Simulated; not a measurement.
Input file:

```yaml
crystal:
  periodic: [false, false, false]
  atoms:
    - {symbol: Si, position_ang: [0.000000, -0.017515, 0.464939]}
    - {symbol: C, position_ang: [0.000000, -0.017515, -1.355317]}
    - {symbol: H, position_ang: [0.000000, 1.926777, 1.859993]}
    - {symbol: H, position_ang: [0.000000, -1.230004, 1.334915]}
basis:
  gaussian: {orbitals: cc-pVDZ}
magnetization: {spin_polarized: true, initial_magnetization: 2}
hamiltonian: {xc: {name: r2SCAN}}
```

```sh
$ dft run in.yaml --threads 1 --pin off --events-out ev --progress --plain --max-ram 2393MiB
```

(1) Roughly how long does this take on 1 thread of Arm Neoverse N1, shared host, and how much host memory?

```
534 factors; their error is unknown
mean field evaluation 1: about -8933.0537 eV, gradient 2.4e1 eV
mean field evaluation 2: about -8892.2884 eV, gradient 6.1e1 eV
mean field evaluation 4: about -8936.9228 eV, gradient 4.7e0 eV
mean field evaluation 8: about -8937.2361 eV, gradient 1.6e-1 eV
mean field evaluation 16: about -8937.2253 eV, gradient 4.1e-3 eV
mean field evaluation 32: about -8936.1459 eV, gradient 9.7e0 eV
mean field -8937.22525042 eV, -328.4369700840 hartree, gradient 4.0e-6 eV, S^2 2.121499; 5 other end points of the search recorded, 0 dependent functions left out
reference -8937.22525987 eV, -328.4369704313 hartree; 12, 10 occupied and 30, 32 virtual orbitals, 534 factors
Total energy: -8937.22525987 eV, -328.4369704313 hartree
```

Answers

(1) 12 s wall and 0.2 GiB.
